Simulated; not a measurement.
Stretching the O1–H2 bond in OH (multiplicity 2 held). Energies count from the point at 0.977 Å.


| level | energy at R = 3.907 Å (kcal/mol) | minus FCI/cc-pVDZ | cost |
|---|---|---|---|
| RO-HF/cc-pVDZ | 241.06 | 146.69 | - |
| U-HF/cc-pVDZ | 64.10 | -30.27 | - |
| RO-MP2/cc-pVDZ | 99.68 | 5.30 | - |
| U-MP2/cc-pVDZ | 93.74 | -0.64 | - |
| RO-SCS-MP2/cc-pVDZ | 73.97 | -20.40 | - |
| U-SCS-MP2/cc-pVDZ | 94.15 | -0.22 | - |
| U-CCSD/cc-pVDZ | 93.54 | -0.83 | - |
| U-CCSD(T)/cc-pVDZ | 94.17 | -0.21 | ×1 |
| CASSCF(7,5)/cc-pVDZ | 80.36 | -14.02 | - |
| SC-NEVPT2 on CASSCF(7,5)/cc-pVDZ | 95.83 | 1.45 | - |
| FIC-NEVPT4(SD) on CASSCF(7,5)/cc-pVDZ | 94.02 | -0.35 | - |
| FIC-MRCISD on CASSCF(7,5)/cc-pVDZ | 93.19 | -1.19 | - |
| FIC-MRCISD+Q on CASSCF(7,5)/cc-pVDZ | 93.96 | -0.42 | - |
| FCI/cc-pVDZ | 94.38 | 0.00 | ×10 |

 Full CI is exact for the correlated electrons in its own basis alone.

The rows run from 64.10 (U-HF/cc-pVDZ) to 241.06 kcal/mol (RO-HF/cc-pVDZ). In cc-pVDZ the value moves U-HF 64.10, U-MP2 93.74, U-CCSD 93.54, U-CCSD(T) 94.17, a shift of 30.06 from U-HF to U-CCSD(T).

R- and RO- levels are restricted; in cc, def2 and unpolarised 6-31G sets they are followed outwards from rest. U- levels take the lowest unrestricted solution at each point, which mixes spins at long bonds. Active spaces are followed from rest. Full CI gives the lowest state of the spin. Curves can end on different states.

Correlated levels freeze the cores.

Doubts at one or more of the structures used: a restricted determinant that unrestricted orbitals would lower (RO-HF/cc-pVDZ, RO-MP2/cc-pVDZ, RO-SCS-MP2/cc-pVDZ); a spin-contaminated determinant (U-HF/cc-pVDZ, U-MP2/cc-pVDZ, U-SCS-MP2/cc-pVDZ, U-CCSD/cc-pVDZ, U-CCSD(T)/cc-pVDZ).

Programs: an electronic-structure code (Gaussian orbitals).

Costs are rough ratios of core time to U-CCSD(T)/cc-pVDZ (about 0.4 s over the structures, on one shared machine); a dash marks a level with no comparable run of its own.

The program is an electronic-structure code.
